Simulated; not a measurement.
Input (CCSD(T)/STO-3G):

Input:
```yaml
crystal:
  periodic: [false, false, false]
  atoms:
    - {symbol: N, position_ang: [-0.00019178, 0.02806202, -0.31964963]}
    - {symbol: O, position_ang: [1.09765687, -0.02347822, 0.13820486]}
    - {symbol: O, position_ang: [-1.09748907, -0.00107604, 0.14148857]}
basis:
  gaussian:
    orbitals: STO-3G
magnetization: {spin_polarized: true, initial_magnetization: 1}
correlation: {method: ccsd_t, electrons: outside_noble_gas}
```

Output:

```
Functional definition: HF
integrals: 0.00 GiB planned
216 factors; integrals over basis functions are off by at most 2.2e-5 eV
mean field: 0.04 GiB planned
mean field evaluation 1: about -5473.7439 eV, gradient 2.4e1 eV
mean field evaluation 2: about -5473.8668 eV, gradient 2.4e1 eV
mean field evaluation 4: about -5476.8386 eV, gradient 1.2e0 eV
mean field evaluation 8: about -5476.8561 eV, gradient 3.1e-2 eV
mean field evaluation 16: about -5476.8561 eV, gradient 3.9e-4 eV
mean field evaluation 32: about -5477.2143 eV, gradient 4.9e-1 eV
mean field evaluation 64: about -5473.8668 eV, gradient 2.4e1 eV
mean field evaluation 96: about -5466.7198 eV, gradient 1.7e1 eV
mean field evaluation 128: about -5475.1407 eV, gradient 1.4e0 eV
mean field evaluation 160: about -5473.9748 eV, gradient 4.3e0 eV
mean field evaluation 192: about -5475.8553 eV, gradient 3.9e-1 eV
mean field evaluation 224: about -5473.4122 eV, gradient 3.8e0 eV
mean field evaluation 256: about -5472.9306 eV, gradient 1.4e1 eV
mean field evaluation 288: about -5474.5300 eV, gradient 1.4e0 eV
mean field evaluation 320: about -5471.6786 eV, gradient 7.4e-1 eV
mean field evaluation 352: about -5474.5743 eV, gradient 9.9e-2 eV
mean field evaluation 384: about -5474.6071 eV, gradient 8.3e-3 eV
mean field evaluation 416: about -5472.6373 eV, gradient 1.1e1 eV
mean field evaluation 448: about -5476.8755 eV, gradient 7.4e-4 eV
mean field evaluation 480: about -5475.6219 eV, gradient 1.5e-3 eV
mean field evaluation 512: about -5476.8561 eV, gradient 1.2e-6 eV
mean field -5477.22843253 eV, -201.2844322966 hartree, gradient 1.7e-6 eV, S^2 1.196754; 19 other end points of the search recorded, 0 dependent functions left out
determinant -5477.22843253 eV, -201.2844322966 hartree, with singles and doubles -5482.27745749 eV, -201.4699805418 hartree
determinant -5476.85609993 eV, -201.2707493262 hartree, with singles and doubles -5482.24793090 eV, -201.4688954595 hartree
determinant -5475.86494864 eV, -201.2343251881 hartree, with singles and doubles -5479.80819648 eV, -201.3792368732 hartree
determinant -5475.62191457 eV, -201.2253938508 hartree, with singles and doubles -5479.05775357 eV, -201.3516586049 hartree
determinant -5474.92613200 eV, -201.1998243126 hartree, with singles and doubles -5477.96469243 eV, -201.3114893490 hartree
determinant -5474.60708036 eV, -201.1880993811 hartree, with singles and doubles -5477.79935675 eV, -201.3054133750 hartree
determinant -5474.57496442 eV, -201.1869191421 hartree, with singles and doubles -5479.83904731 eV, -201.3803706202 hartree
determinant -5477.22843253 eV, -201.2844322966 hartree, with singles and doubles -5482.30849660 eV, -201.4711212079 hartree
determinant -5476.85609993 eV, -201.2707493262 hartree, with singles and doubles -5482.24775409 eV, -201.4688889617 hartree
determinant -5476.87549422 eV, -201.2714620529 hartree, with singles and doubles -5482.26250906 eV, -201.4694311968 hartree
determinant -5476.87549422 eV, -201.2714620529 hartree, with singles and doubles -5482.27082691 eV, -201.4697368724 hartree
3 core orbitals not correlated
reference -5477.22843253 eV, -201.2844322966 hartree; 9, 8 occupied and 3, 4 virtual orbitals, 216 factors
second order -3.66273560 eV of doubles, -0.00000000 eV of singles
coupled cluster: 0.04 GiB planned
cycle   1  -5.08006197 eV  change    2.1e-6 eV  update   3.1e-6
coupled cluster: 0.04 GiB planned
perturbative correction -0.31616657 eV, -0.0116189071 hartree
WARN: the results are in doubt because among natural orbitals full CI differs from the method by -0.112 eV
Total energy: -5482.62466107 eV, -201.4827400379 hartree
In doubt: among natural orbitals full CI differs from the method by -0.112 eV
```

It need not be the lowest isomer of its formula.

The program attaches cautions to this result: large difference.

The determinant is spin-contaminated: <S^2> is 1.20 against 0.75 for a pure state.
